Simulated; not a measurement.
**InPS₄ (I-4, No. 82)**

Method: PBEsol (plane waves, PAW).

Numerical settings: plane-wave cutoff 500 eV, 10×10×10 k mesh, Fermi–Dirac smearing 0.05 eV, scalar-relativistic PAW data made under PBE.

Cell: relaxed at this level.

| Item | Result |
|---|---|
| volume per atom | 23.89 Å³/atom |
| lattice parameter a | 5.660 Å |
| lattice parameter c | 8.951 Å |
| band gap | 2.26 eV (on the SCF k mesh) |

Spin–orbit coupling is not included.

Computing time: roughly 2.8 core-minutes.

The program is a first-principles code.
